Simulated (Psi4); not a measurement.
# UB3LYP/def2-SVP (sweep point 6) run of SiH3O2 (SMILES [O][SiH2]O)

Aim: the vertical ionisation energy of SiH3O2 at UB3LYP/def2-SVP (sweep point 6), from 2 runs. The job is set up through a Python script.

Program for the calculation: Psi4 1.11.

4 further runs of the same task are left out: 4 set aside as unsound or not needed.

## 1. Starting point

SiH3O2: 6 atoms, total charge 0, spin state doublet. As SMILES, `[O][SiH2]O`. The shape is that of a PBE0-D4/def2-TZVP optimisation. This is one conformer, not always the lowest.

Bond lengths: O1–Si2 1.647 Å, Si2–O3 1.632 Å, Si2–H4 1.494 Å, Si2–H5 1.479 Å, O3–H6 0.959 Å. Angles: O1–Si2–O3 117.2°, O1–Si2–H4 98.3°, O1–Si2–H5 110.2°, O3–Si2–H4 112.7°, O3–Si2–H5 105.0°, Si2–O3–H6 119.0°, H4–Si2–H5 113.8°.

## 2. A single-point energy at UB3LYP/def2-SVP (sweep point 6)

The input, h3o2si.py:

```python
import psi4

psi4.set_memory(1600000000)
psi4.set_num_threads(1)
psi4.core.set_output_file('psi4.out', False)

geom = psi4.geometry("""
0 2
O     -3.15943311    -0.92653272     0.21013755
Si    -0.38833872     0.30311207    -0.49775386
O      1.79467290     0.20824782     1.67902166
H      0.22109796    -1.32337521    -2.72441815
H     -0.66801819     3.01260139    -1.12249732
H      2.27976560    -1.39518480     2.36801581
units au
symmetry c1
""")

psi4.set_options({
    'basis': 'def2-SVP',
    'reference': 'uks',
    'puream': True,
    'scf_type': 'pk',
    'dft_radial_points': 99,
    'dft_spherical_points': 590,
    'maxiter': 150,
})

E = psi4.energy('b3lyp')
print(f'b3lyp energy: {E:.10f} Eh')
```

On the command line:

```bash
python h3o2si.py
```

psi4.out:

```text
[...]
  Running in c1 symmetry.
[...]
  Nuclear repulsion =  110.735256139634899
[...]
  Multiplicity = 2
[...]
  Nalpha       = 17
  Nbeta        = 16
[...]
    Number of basis functions: 61
[...]
   @UKS iter   1:  -441.19880366786077   -2.40737e-01   1.44102e-02 ADIIS/DIIS
[...]
   @UKS iter  14:  -441.54285730234949   -2.56338e-07   5.99910e-07 DIIS
[...]
   @S^2 Observed:                7.538590823E-01
[...]
    Orbital Energies [Eh]
    ---------------------
    Alpha Occupied:
       1A    -66.160322     2A    -19.178789     3A    -19.148554
       4A     -5.325204     5A     -3.688082     6A     -3.687333
       7A     -3.685953     8A     -1.009908     9A     -0.970239
      10A     -0.578876    11A     -0.482346    12A     -0.431804
      13A     -0.408492    14A     -0.388569    15A     -0.352311
      16A     -0.336180    17A     -0.327390
    Alpha Virtual:
      18A      0.029958    19A      0.053539    20A      0.089512
      21A      0.115260    22A      0.121757    23A      0.194987
      24A      0.305424    25A      0.399730    26A      0.435542
[...]
  @UKS Final Energy:  -441.54285730234949
   => Energetics <=
    Nuclear Repulsion Energy =            110.7352561396348989
    One-Electron Energy =                -830.1228088951143036
    Two-Electron Energy =                 309.5337326327173173
    DFT Exchange-Correlation Energy =     -31.6890371795873840
    Empirical Dispersion Energy =           0.0000000000000000
    VV10 Nonlocal Energy =                  0.0000000000000000
    Total Energy =                       -441.5428573023494891
[...]
 Multipole Moments:
 ------------------------------------------------------------------------------------
     Multipole            Electronic (a.u.)      Nuclear  (a.u.)        Total (a.u.)
 ------------------------------------------------------------------------------------
 L = 1.  Multiply by 2.5417464519 to convert [e a0] to [Debye]
 Dipole X            :         -1.0364573            1.6382491            0.6017918
 Dipole Y            :         -0.4813872            0.2123426           -0.2690447
 Dipole Z            :          1.0506539           -1.0882060           -0.0375521
 Magnitude           :                                                    0.6602640
[...]
```

On the terminal:

```text
b3lyp energy: -441.5428573023 Eh
```

Run time: 16 s. Hardware: 1 thread of Intel Xeon Platinum 8488C (Sapphire Rapids), shared host; peak memory 0.76 GiB.

## 3. The singlet cation, same level

The input, job.py:

```python
import psi4

psi4.set_memory('1600 MB')
psi4.set_num_threads(1)
psi4.set_output_file('h3o2si.out', False)

geom = psi4.geometry("""
1 1
O     -3.15943311    -0.92653272     0.21013755
Si    -0.38833872     0.30311207    -0.49775386
O      1.79467290     0.20824782     1.67902166
H      0.22109796    -1.32337521    -2.72441815
H     -0.66801819     3.01260139    -1.12249732
H      2.27976560    -1.39518480     2.36801581
units au
symmetry c1
""")

psi4.set_options({
    'basis': 'def2-SVP',
    'puream': True,
    'scf_type': 'pk',
    'dft_radial_points': 99,
    'dft_spherical_points': 590,
})

result = psi4.energy("B3LYP")
print(f'total energy {result:.8f} hartree = {result * 27.211386:.5f} eV')
```

On the command line:

```bash
python job.py
```

h3o2si.out:

```text
[...]
  Running in c1 symmetry.
[...]
  Nuclear repulsion =  110.735256139634899
[...]
  Multiplicity = 1
[...]
  Nalpha       = 16
  Nbeta        = 16
[...]
    Number of basis functions: 61
[...]
   @RKS iter   1:  -440.83048353952802    1.27583e-01   1.25361e-02 ADIIS/DIIS
[...]
   @RKS iter  15:  -441.09272751165469   -1.76566e-08   2.34316e-07 DIIS
[...]
    Orbital Energies [Eh]
    ---------------------
    Doubly Occupied:
       1A    -66.445896     2A    -19.493782     3A    -19.418740
       4A     -5.613075     5A     -3.975643     6A     -3.975061
       7A     -3.973804     8A     -1.269189     9A     -1.235004
      10A     -0.842212    11A     -0.753923    12A     -0.684243
      13A     -0.677197    14A     -0.635784    15A     -0.609906
      16A     -0.597417
[...]
  @RKS Final Energy:  -441.09272751165469
   => Energetics <=
    Nuclear Repulsion Energy =            110.7352561396348989
    One-Electron Energy =                -820.8364641571645279
    Two-Electron Energy =                 300.3552501042208291
    DFT Exchange-Correlation Energy =     -31.3467695983458867
    Empirical Dispersion Energy =           0.0000000000000000
    VV10 Nonlocal Energy =                  0.0000000000000000
    Total Energy =                       -441.0927275116546866
[...]
 Multipole Moments:
 ------------------------------------------------------------------------------------
     Multipole            Electronic (a.u.)      Nuclear  (a.u.)        Total (a.u.)
 ------------------------------------------------------------------------------------
 L = 1.  Multiply by 2.5417464519 to convert [e a0] to [Debye]
 Dipole X            :         -1.0260329            1.6382491            0.6122162
 Dipole Y            :         -0.3636469            0.2123426           -0.1513043
 Dipole Z            :          0.2245419           -1.0882060           -0.8636641
 Magnitude           :                                                    1.0694005
[...]
```

Standard output:

```text
total energy -441.09272751 hartree = -12002.74447 eV
```

Run time: 12 s. Hardware: 1 thread of Intel Xeon Platinum 8488C (Sapphire Rapids), shared host; peak memory 0.76 GiB.

## 4. What came out

Level: UB3LYP/def2-SVP (sweep point 6).

| quantity | value |
| --- | --- |
| doublet SiH3O2: total energy | -441.54286 Eh |
| doublet SiH3O2: dipole moment | 1.68 D |
| doublet SiH3O2: HOMO energy (highest over α and β) | -8.55 eV |
| doublet SiH3O2: LUMO energy (lowest over α and β) | -4.86 eV |
| doublet SiH3O2: ⟨S²⟩ | 0.754 |
| singlet cation: total energy | -441.09273 Eh |
| singlet cation: HOMO energy | -16.26 eV |
| singlet cation: LUMO energy | -14.60 eV |
| singlet cation: HOMO–LUMO gap | 1.66 eV |
| vertical ionisation energy (to the singlet cation) | 12.249 eV |

**Reading.** Removing an electron at fixed nuclei costs 12.25 eV (1182 kJ/mol). Only the singlet of the ionised species was computed; a triplet could lie lower.
